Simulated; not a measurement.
**Strength of the C–C bond: C2H3N → CH3 + CN**

Species: C2H3N (acetonitrile) `CC#N`, singlet; CH3 (methyl radical) `[CH3]`, doublet; CN, doublet. 

Shapes, held fixed at every level: PBE0-D4/def2-TZVP. Programs: an electronic-structure code. The zero-point and thermal change to 298 K, harmonic and unscaled (PBE0-D4/def2-TZVP), is -20.7 kJ/mol.

| level | kind | ΔH(298 K) (kJ/mol) | core time (sum over the molecules) |
| --- | --- | --- | --- |
| SPW92/def2-TZVPP | LDA | +596.8 | 2.7 s |
| B3LYP-D4/def2-TZVPP | global hybrid | +516.3 | 5.5 s |
| BHLYP-D4/def2-TZVPP | global hybrid | +522.6 | 4.8 s |
| PBE0-D4/def2-TZVPP | global hybrid | +530.2 | 4.4 s |
| r2SCAN0-D4/def2-TZVPP | global hybrid | +507.9 | 8.6 s |
| wB97M-V/def2-TZVPP | range-separated hybrid | +542.7 | 18 s |
| wB97X-V/def2-TZVPP | range-separated hybrid | +541.7 | 15 s |
| B2PLYP/def2-TZVPP | double hybrid | +514.8 | 6.5 s |

B2PLYP/def2-TZVPP gives ΔH(298 K) = +514.8 kJ/mol; the levels span +507.9 to +596.8. The median of the levels is +526.4. No measured value is set beside it here. Spin contamination: CN (⟨S²⟩ up to 1.11). Open shells run unrestricted unless RO is named. Core time is wall time times threads, on shared x86 and Arm servers, and rough.

Time and hardware: 27 timed runs behind this (inputs of 2 to 6 atoms) took 0.25 to 12 s of wall time each (median 0.85 s), on 2 to 4 threads of Intel Xeon Platinum 8488C (where recorded). Some hosts were shared with other jobs. The program was a development build.
